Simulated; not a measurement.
# Pulling the pair apart

The pair of C2H6O (SMILES CCO, atoms 1–9) and C2H6S (SMILES CSC, atoms 10–18), both closed shells, in one local arrangement (a lower one may exist), relaxed at PBE0-D4/def2-TZVP:

C1  (0.295, -0.909, -2.358)
C2  (-0.542, 0.122, -1.635)
O3  (0.241, 1.163, -1.072)
H4  (-0.337, -1.713, -2.746)
H5  (1.032, -1.348, -1.683)
H6  (0.827, -0.467, -3.207)
H7  (-1.059, -0.338, -0.791)
H8  (-1.303, 0.538, -2.309)
H9  (0.722, 1.597, -1.782)
C10  (-1.100, 0.923, 2.140)
S11  (-0.662, -0.817, 2.047)
C12  (1.106, -0.653, 1.770)
H13  (-0.623, 1.401, 2.999)
H14  (-2.182, 0.978, 2.267)
H15  (-0.817, 1.440, 1.222)
H16  (1.596, -0.193, 2.630)
H17  (1.507, -1.659, 1.636)
H18  (1.298, -0.064, 0.872)
(Å)

C2H6S is shifted rigidly along the line between the mean atom positions of the two fragments (negative: closer). Counterpoise interaction energies in kcal/mol. Computed with an electronic-structure code (basis: def2-TZVPPD); correlated methods freeze the cores. B3LYP uses VWN-RPA correlation.

```json
{"shift (Å)": "-0.38", "PBE-D4": "-2.37", "HF": "4.72", "B3LYP-D4": "-2.11"}
{"shift (Å)": "0.00", "PBE-D4": "-4.10", "HF": "0.05", "B3LYP-D4": "-3.96"}
{"shift (Å)": "0.19", "PBE-D4": "-3.95", "HF": "-0.74", "B3LYP-D4": "-3.78"}
{"shift (Å)": "0.95", "PBE-D4": "-2.21", "HF": "-1.00", "B3LYP-D4": "-1.94"}
{"shift (Å)": "3.80", "PBE-D4": "-0.16", "HF": "-0.13", "B3LYP-D4": "-0.16"}
```

What does CCSD(T) give at these shifts? (An estimate is asked for; the value comes from the calculation.)

By the calculation: -1.50, -3.52, -3.45, -1.93, -0.16 kcal/mol. For zero shift, CCSD(T) at an estimated basis limit (MP2 extrapolated from triple and quadruple zeta, plus CCSD(T) − MP2 in triple zeta) gives -3.92 kcal/mol. These are counterpoise interaction energies, counted from the two frozen fragments.

The T1 diagnostic stays at or below 0.011.

For scale, one of the runs: CCSD(T)/def2-TZVPPD, 443 basis functions, launched by `dft run in.yaml --threads 2 --pin off --events-out ev --progress --plain --max-ram 22528MiB --backend cuda --devices 0, --max-vram 18GiB`. The run took 51 s on 2 CPU threads of an AMD EPYC 7R13 and a share of one NVIDIA H100 (shared host), with 2.1 GiB of host memory at its peak.
